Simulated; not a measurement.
# One shape, several levels: BNH6 (SMILES [BH3-][NH3+])

We compute a comparison of 6 runs (UPBE0/STO-3G, r2SCAN0/STO-3G, UMP2/STO-3G, BCCD(T)/STO-3G, CCSD(T)/STO-3G, UCCSD(T)/STO-3G) of BNH6. 

Program for the calculation: unnamed code.

48 further runs of the same task are left out: 2 that didn't finish, 46 set aside as unsound or not needed.

### 1 The structure to begin with

BNH6: 8 atoms, total charge 0, spin state singlet. SMILES: `[BH3-][NH3+]`. The H5–B1 distance was set to 1.515 Å, away from the relaxed value.

Bond lengths: B1–N2 1.639 Å, B1–H3 1.212 Å, B1–H4 1.212 Å, N2–H6 1.015 Å, N2–H7 1.015 Å, N2–H8 1.015 Å. Angles: B1–N2–H6 110.9°, B1–N2–H7 110.9°, B1–N2–H8 110.9°, N2–B1–H3 105.3°, N2–B1–H4 105.3°, H6–N2–H7 108.0°, H6–N2–H8 108.0°, H7–N2–H8 108.0°, H3–B1–H4 113.3°.

### 2 The energy at UPBE0/STO-3G (run 1)

File job.yaml:

```yaml
crystal:
  periodic: [false, false, false]
  atoms:
    - {symbol: B, position_ang: [-0.390225, 0.031850, -0.709650]}
    - {symbol: N, position_ang: [0.007575, -0.474050, 0.797450]}
    - {symbol: H, position_ang: [-0.277125, -0.947350, -1.415250]}
    - {symbol: H, position_ang: [-1.531525, 0.430750, -0.621450]}
    - {symbol: H, position_ang: [0.604400, 1.126600, -1.038400]}
    - {symbol: H, position_ang: [-0.058125, 0.288050, 1.464450]}
    - {symbol: H, position_ang: [0.957675, -0.830250, 0.821050]}
    - {symbol: H, position_ang: [-0.612925, -1.215450, 1.106250]}
basis:
  gaussian:
    orbitals: STO-3G
magnetization:
  spin_polarized: true
hamiltonian:
  xc: {name: PBE0}
accuracy: high
```

Command:

```
$ dft run job.yaml --threads 1 --pin off --max-ram 2610MiB --events-out events.jsonl --progress --plain --runs-dir runs
```

What it wrote:

```text
Warning: RAYON_NUM_THREADS=1 ignored (pool sized by the plan → 1); use --threads N
Functional definition: PBE0
  name "PBE0"
  parameter a = 0.25
  parameter kappa = 0.804
  parameter beta = 0.06672455060314922
  exchange = (1 - a)*pbe_x(kappa = kappa, mu = beta*pi^2/3) + a*exact_x
  correlation = pbe_c(beta = beta)
276 factors; integrals over basis functions are off by at most 1.3e-8 eV
mean field evaluation 1: about -2231.5186 eV, gradient 7.1e0 eV
mean field evaluation 2: about -2231.9285 eV, gradient 3.7e0 eV
mean field evaluation 4: about -2232.0021 eV, gradient 3.7e-2 eV
mean field evaluation 8: about -2231.9527 eV, gradient 2.6e-4 eV
mean field -2231.95268922 eV, -82.0227484569 hartree, gradient 6.3e-9 eV, S^2 0.000000; 0 other end points of the search recorded, 0 dependent functions left out
reference -2231.95269076 eV, -82.0227485137 hartree; 9, 9 occupied and 7, 7 virtual orbitals, 276 factors
Total energy: -2231.95269076 eV, -82.0227485137 hartree
```

Wall time 1.9 s (1 thread of Arm Neoverse V1, shared host); peak memory 0.13 GiB.

### 3 The energy at r2SCAN0/STO-3G (run 2)

File in.yaml:

```yaml
crystal:
  periodic: [false, false, false]
  atoms:
    - {symbol: B, position_ang: [-0.390225, 0.031850, -0.709650]}
    - {symbol: N, position_ang: [0.007575, -0.474050, 0.797450]}
    - {symbol: H, position_ang: [-0.277125, -0.947350, -1.415250]}
    - {symbol: H, position_ang: [-1.531525, 0.430750, -0.621450]}
    - {symbol: H, position_ang: [0.604400, 1.126600, -1.038400]}
    - {symbol: H, position_ang: [-0.058125, 0.288050, 1.464450]}
    - {symbol: H, position_ang: [0.957675, -0.830250, 0.821050]}
    - {symbol: H, position_ang: [-0.612925, -1.215450, 1.106250]}
basis:
  gaussian:
    orbitals: STO-3G
accuracy: high
hamiltonian:
  xc: {name: r2SCAN0}
```

Command:

```
$ dft run in.yaml --threads 1 --pin off --max-ram 2610MiB --events-out events.jsonl --progress --plain --runs-dir runs
```

What it wrote:

```text
Warning: RAYON_NUM_THREADS=1 ignored (pool sized by the plan → 1); use --threads N
Functional definition: r2SCAN0
  name "r2SCAN0"
[... 1 set-up line as earlier in the session ...]
  parameter k0 = 0.174
  parameter k1 = 0.065
  parameter a1 = 4.9479
  exchange = (1 - a)*r2scan_x(k0 = k0, k1 = k1, a1 = a1) + a*exact_x
  correlation = r2scan_c
276 factors; integrals over basis functions are off by at most 1.3e-8 eV
mean field evaluation 1: about -2232.8222 eV, gradient 1.0e1 eV
mean field evaluation 2: about -2233.2387 eV, gradient 5.3e0 eV
mean field evaluation 4: about -2233.3127 eV, gradient 4.4e-2 eV
mean field evaluation 8: about -2233.2630 eV, gradient 2.6e-4 eV
mean field -2233.26296254 eV, -82.0709001135 hartree, gradient 1.3e-8 eV, S^2 0.000000; 0 other end points of the search recorded, 0 dependent functions left out
reference -2233.26296289 eV, -82.0709001262 hartree; 9, 9 occupied and 7, 7 virtual orbitals, 276 factors
Total energy: -2233.26296289 eV, -82.0709001262 hartree
```

Wall time 2.3 s (1 thread of Arm Neoverse V1, shared host); peak memory 0.14 GiB.

### 4 A single-point energy at UMP2/STO-3G (run 3)

File run.yaml:

```yaml
crystal:
  periodic: [false, false, false]
  atoms:
    - symbol: B
      position_ang: [-0.390225, 0.031850, -0.709650]
    - symbol: N
      position_ang: [0.007575, -0.474050, 0.797450]
    - symbol: H
      position_ang: [-0.277125, -0.947350, -1.415250]
    - symbol: H
      position_ang: [-1.531525, 0.430750, -0.621450]
    - symbol: H
      position_ang: [0.604400, 1.126600, -1.038400]
    - symbol: H
      position_ang: [-0.058125, 0.288050, 1.464450]
    - symbol: H
      position_ang: [0.957675, -0.830250, 0.821050]
    - symbol: H
      position_ang: [-0.612925, -1.215450, 1.106250]
basis:
  gaussian:
    orbitals: STO-3G
magnetization:
  spin_polarized: true
  initial_magnetization: 0
correlation:
  method: mp2
  frozen_orbitals: {B: 1, H: 0, "N": 1}
accuracy: high
```

Command:

```
$ dft run run.yaml --threads 1 --pin off --max-ram 2610MiB --events-out events.jsonl --progress --plain --runs-dir runs
```

What it wrote:

```text
Warning: RAYON_NUM_THREADS=1 ignored (pool sized by the plan → 1); use --threads N
Functional definition: HF
  name "HF"
  exchange = exact_x
  correlation = 0
276 factors; integrals over basis functions are off by at most 1.3e-8 eV
mean field evaluation 1: about -2217.9062 eV, gradient 1.0e1 eV
mean field evaluation 2: about -2217.9883 eV, gradient 1.0e1 eV
mean field evaluation 4: about -2218.9526 eV, gradient 8.3e-1 eV
mean field evaluation 8: about -2218.9575 eV, gradient 1.8e-6 eV
mean field -2218.95750610 eV, -81.5451842856 hartree, gradient 9.6e-9 eV, S^2 0.000000; 0 other end points of the search recorded, 0 dependent functions left out
2 core orbitals not correlated: weight in the atoms' cores, before any rotation towards them, 1.000 or more for the frozen orbitals, at most 0.000 for the correlated occupied ones
reference -2218.95750610 eV, -81.5451842856 hartree; 7, 7 occupied and 7, 7 virtual orbitals, 276 factors
second order -2.90810176 eV of doubles, -0.00000000 eV of singles
Total energy: -2221.86560786 eV, -81.6520550543 hartree
```

It took 0.1 s on 1 thread of Arm Neoverse V1, shared host.

Runs 4 to 5 aren't shown in full; the table further down has their settings and results.

### 5 A single-point energy at UCCSD(T)/STO-3G (run 6)

run.yaml: that of step 4 with these lines changed.

```diff
@@ -5,3 +5,3 @@
       position_ang: [-0.390225, 0.031850, -0.709650]
-    - symbol: N
+    - symbol: "N"
       position_ang: [0.007575, -0.474050, 0.797450]
@@ -26,4 +26,6 @@
 correlation:
-  method: mp2
+  method: ccsd_t
   frozen_orbitals: {B: 1, H: 0, "N": 1}
 accuracy: high
+scf:
+  omitted_lower_state_checks: [cluster_reference, increment]
```

Command:

```
$ dft run run.yaml --threads 1 --pin off --max-ram 2610MiB --events-out events.jsonl --progress --plain --runs-dir runs
```

What it wrote:

```text
Warning: RAYON_NUM_THREADS=1 ignored (pool sized by the plan → 1); use --threads N
[... 11 lines left out ...]
2 core orbitals not correlated: weight in the atoms' cores, before any rotation towards them, 1.000 or more for the frozen orbitals, at most 0.000 for the correlated occupied ones
[... 21 lines left out ...]
Total energy: -2222.94134760 eV, -81.6915877604 hartree
Checks for a lower state left out: cluster_reference, increment
```

Wall time 0.2 s (1 thread of Arm Neoverse V1, shared host).

### 6 Overview of the runs

```
run            level  frozen core orbitals  energy (Eh)  wall time
  1     UPBE0/STO-3G                     –   -82.022749      1.9 s
  2   r2SCAN0/STO-3G                     –   -82.070900      2.3 s
  3      UMP2/STO-3G                     2   -81.652055      0.1 s
  4   BCCD(T)/STO-3G                     2   -81.691572     0.18 s
  5   CCSD(T)/STO-3G                     2   -81.691588     0.14 s
  6  UCCSD(T)/STO-3G                     2   -81.691588      0.2 s
```

### 7 Summary of results

| quantity | value |
| --- | --- |
| run 6: total energy | -81.69159 Eh |
| run 6: correlation energy (2 core orbitals frozen) | -146.4 mEh |
| run 6: (T) correction | -0.83 mEh |
| run 6: T1 diagnostic | 0.006 |

**Reading.** Totals of different functionals can't be ranked against each other. In runs 1, 2, 3, 4, 5, 6 the basis is minimal, so the values are rough. All runs together took 4.8 s, the longest 2.3 s.
